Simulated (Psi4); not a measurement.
# SF2 (sulfur difluoride): CAM-B3LYP/def2-TZVPD (sweep point 4)

Aim: the vertical singlet–triplet gap of SF2 (sulfur difluoride) at CAM-B3LYP/def2-TZVPD (sweep point 4), from 2 runs. Input form: a Python script.

Program for the calculation: Psi4 1.11.

**1. The system as given**

The species is SF2 (3 atoms), meant as a singlet with charge 0. As SMILES, `FSF`. The coordinates come from a GFN2-xTB relaxation.

Bond lengths: F1–S2 1.632 Å, S2–F3 1.632 Å. Angles: F1–S2–F3 97.2°.

**2. The energy at CAM-B3LYP/def2-TZVPD (sweep point 4)**

calc.py reads:

```python
import psi4

psi4.set_memory('1600 MB')
psi4.set_num_threads(1)
psi4.set_output_file('run.log', False)

m = psi4.geometry("""
0 1
F      0.454740     1.131520     0.375070
S     -0.626960     0.131720    -0.328340
F      0.172220    -1.263230    -0.046730
units angstrom
symmetry c1
""")

options = {'puream': True, 'scf_type': 'pk', 'dft_radial_points': 99, 'dft_spherical_points': 590}
psi4.set_options(options)

energy_value = psi4.energy("cam-b3lyp/def2-TZVPD")
print(f'cam-b3lyp/def2-TZVPD energy: {energy_value:.10f} Eh')
```

On the command line:

```console
$ python calc.py
```

run.log:

```text
[...]
  Running in c1 symmetry.
[...]
  Nuclear repulsion =  110.880898127985262
[...]
  Multiplicity = 1
[...]
  Nalpha       = 17
  Nbeta        = 17
[...]
    Number of basis functions: 126
[...]
   @RKS iter   1:  -597.84571465172939   -3.29190e-01   3.72232e-03 ADIIS/DIIS
[...]
   @RKS iter   7:  -597.90177742598451   -6.17581e-08   7.92550e-07 DIIS
[...]
    Orbital Energies [Eh]
    ---------------------
    Doubly Occupied:
       1A    -89.083834     2A    -24.807163     3A    -24.807058
       4A     -8.146988     5A     -6.115446     6A     -6.111265
       7A     -6.096285     8A     -1.342979     9A     -1.304770
      10A     -0.827679    11A     -0.638026    12A     -0.599947
      13A     -0.583512    14A     -0.538317    15A     -0.521993
      16A     -0.508944    17A     -0.331952
[...]
  @RKS Final Energy:  -597.90177742598451
   => Energetics <=
    Nuclear Repulsion Energy =            110.8808981279852617
    One-Electron Energy =               -1048.4995101719709965
    Two-Electron Energy =                 374.9469163980269855
    DFT Exchange-Correlation Energy =     -35.2300817800257065
    Empirical Dispersion Energy =           0.0000000000000000
    VV10 Nonlocal Energy =                  0.0000000000000000
    Total Energy =                       -597.9017774259845055
[...]
 Multipole Moments:
 ------------------------------------------------------------------------------------
     Multipole            Electronic (a.u.)      Nuclear  (a.u.)        Total (a.u.)
 ------------------------------------------------------------------------------------
 L = 1.  Multiply by 2.5417464519 to convert [e a0] to [Debye]
 Dipole X            :          0.4006184           -0.9302913           -0.5296729
 Dipole Y            :         -0.0751093            0.1739936            0.0988843
 Dipole Z            :         -0.0000000           -0.0000000           -0.0000000
 Magnitude           :                                                    0.5388242
[...]
```

On the terminal:

```text
cam-b3lyp/def2-TZVPD energy: -597.9017774260 Eh
```

Run time: 9.9 s. Hardware: 1 thread of Intel Xeon 6975P-C (Granite Rapids), shared host; peak memory 1.1 GiB.

**3. The triplet**

job.py reads:

```python
import psi4

psi4.set_memory(1600000000)
psi4.set_num_threads(1)
psi4.core.set_output_file('psi4.out', False)

molecule = psi4.geometry("""
0 3
F      0.454740     1.131520     0.375070
S     -0.626960     0.131720    -0.328340
F      0.172220    -1.263230    -0.046730
symmetry c1
""")

psi4.set_options({
    'basis': 'def2-TZVPD',
    'reference': 'uks',
    'puream': True,
    'scf_type': 'pk',
    'dft_radial_points': 99,
    'dft_spherical_points': 590,
    'maxiter': 150,
})

result = psi4.energy('cam-b3lyp', molecule=molecule)
print(f'total energy {result:.8f} hartree = {result * 27.211386:.5f} eV')
```

On the command line:

```console
$ python job.py
```

psi4.out:

```text
[...]
  Running in c1 symmetry.
[...]
  Nuclear repulsion =  110.880898127985262
[...]
  Multiplicity = 3
[...]
  Nalpha       = 18
  Nbeta        = 16
[...]
    Number of basis functions: 126
[...]
   @UKS iter   1:  -597.74713510236597   -2.30611e-01   3.90828e-03 DIIS/ADIIS
[...]
   @UKS iter   9:  -597.81467383802476   -9.36633e-08   5.12524e-07 DIIS
[...]
   @S^2 Observed:                2.006615842E+00
[...]
    Orbital Energies [Eh]
    ---------------------
    Alpha Occupied:
       1A    -89.108339     2A    -24.805715     3A    -24.805602
       4A     -8.167117     5A     -6.132678     6A     -6.129845
       7A     -6.128597     8A     -1.352087     9A     -1.312110
      10A     -0.860391    11A     -0.655714    12A     -0.609311
      13A     -0.606952    14A     -0.551685    15A     -0.532424
      16A     -0.523421    17A     -0.386155    18A     -0.244980
    Alpha Virtual:
      19A     -0.029519    20A      0.038973    21A      0.049969
      22A      0.056937    23A      0.064303    24A      0.119704
      25A      0.136680    26A      0.142379    27A      0.145486
[...]
  @UKS Final Energy:  -597.81467383802476
   => Energetics <=
    Nuclear Repulsion Energy =            110.8808981279852617
    One-Electron Energy =               -1048.2156869768818979
    Two-Electron Energy =                 374.7581553739506148
    DFT Exchange-Correlation Energy =     -35.2380403630786532
    Empirical Dispersion Energy =           0.0000000000000000
    VV10 Nonlocal Energy =                  0.0000000000000000
    Total Energy =                       -597.8146738380246461
[...]
 Multipole Moments:
 ------------------------------------------------------------------------------------
     Multipole            Electronic (a.u.)      Nuclear  (a.u.)        Total (a.u.)
 ------------------------------------------------------------------------------------
 L = 1.  Multiply by 2.5417464519 to convert [e a0] to [Debye]
 Dipole X            :          0.5415787           -0.9302913           -0.3887126
 Dipole Y            :         -0.1016516            0.1739936            0.0723420
 Dipole Z            :          0.0000000           -0.0000000            0.0000000
 Magnitude           :                                                    0.3953870
[...]
```

On the terminal:

```text
total energy -597.81467384 hartree = -16267.36585 eV
```

Wall time 17 s (1 thread of Intel Xeon 6975P-C (Granite Rapids), shared host); peak memory 1.1 GiB.

**4. Summary of results**

At CAM-B3LYP/def2-TZVPD (sweep point 4):

| quantity | value |
| --- | --- |
| singlet: total energy | -597.90178 Eh |
| singlet: dipole moment | 1.37 D |
| singlet: HOMO energy | -9.03 eV |
| singlet: LUMO energy | -1.18 eV |
| singlet: HOMO–LUMO gap | 7.86 eV |
| triplet: total energy | -597.81467 Eh |
| triplet: dipole moment | 1.00 D |
| triplet: HOMO energy (highest over α and β) | -6.67 eV |
| triplet: LUMO energy (lowest over α and β) | -3.50 eV |
| triplet: ⟨S²⟩ | 2.007 |
| vertical energy of the triplet above the singlet | 2.370 eV |

At this shape the triplet lies 2.37 eV (55 kcal/mol) above the singlet.
